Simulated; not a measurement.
Species: oxygen atom, O, net charge 0, triplet state.

Quantity: ionisation energy (to the quartet state of charge +1; each state is the SCF solution reached for its spin), in eV. Valence correlation only, unless marked. Open shells are spin-unrestricted. Spin-orbit coupling is left out. No relativistic terms. CBS marks a two-point X^-3 extrapolation of the correlation energy; Hartree-Fock from the larger set.

CCSD(T)/CBS(aug-cc-pVTZ,aug-cc-pVQZ) gives 13.59 eV.

Q: Another calculation gave 13.70 eV. Which level was it?
A. r2SCAN/def2-TZVPD
B. wB97X-V/def2-TZVPD
C. B3LYP/def2-TZVPD
D. SVWN5/def2-TZVPD

A: A, r2SCAN/def2-TZVPD. The others give 14.13 (B3LYP), 13.98 (SVWN5), 13.85 (wB97X-V) eV.
